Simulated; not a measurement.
Reaction: C2H4Cl2 (SMILES ClCCCl) → C2H4Cl (SMILES [CH2]CCl, doublet) + Cl (doublet) (the C-Cl bond breaks)
Each species at its own B3LYP-D3(BJ)/def2-TZVP minimum, one conformer.

Wanted: bond dissociation energy (enthalpy at 298 K, B3LYP-D3(BJ) rigid-rotor harmonic-oscillator terms), in kcal/mol. Open shells are spin-unrestricted; no spin-orbit coupling. CBS(X,Y): correlation extrapolated as X^-3, Hartree-Fock from the larger set. A bracket is a step between two methods taken in the basis named. The functionals are non-relativistic, so their misses hold any scalar relativity. 'core' is core correlation in cc-pwCVTZ (1s frozen past Ne), 'X2C' scalar relativity in cc-pVTZ-DK, both at CCSD(T).

CCSD(T)/CBS(cc-pV(T+d)Z,cc-pV(Q+d)Z) + [CCSDT(Q) - CCSD(T)]/cc-pV(D+d)Z + core + X2C gives 85.1 kcal/mol.

### Question
How far off this value is PBE/def2-TZVPD, in which direction, and which of these levels come nearer: r2SCAN/def2-TZVPD, B3LYP/def2-TZVPD, PBE0/def2-TZVPD, wB97M-V/def2-TZVPD, CCSD(T)/CBS(cc-pV(T+d)Z,cc-pV(Q+d)Z) + core + X2C?

### Answer
PBE gives 83.6 kcal/mol, 1.5 kcal/mol below it. Differences of the others: r2SCAN/def2-TZVPD -5.5; B3LYP/def2-TZVPD -8.5; PBE0/def2-TZVPD -3.2; wB97M-V/def2-TZVPD -0.2; CCSD(T)/CBS(cc-pV(T+d)Z,cc-pV(Q+d)Z) + core + X2C 0.0 kcal/mol. Nearer than PBE: wB97M-V/def2-TZVPD, CCSD(T)/CBS(cc-pV(T+d)Z,cc-pV(Q+d)Z) + core + X2C.
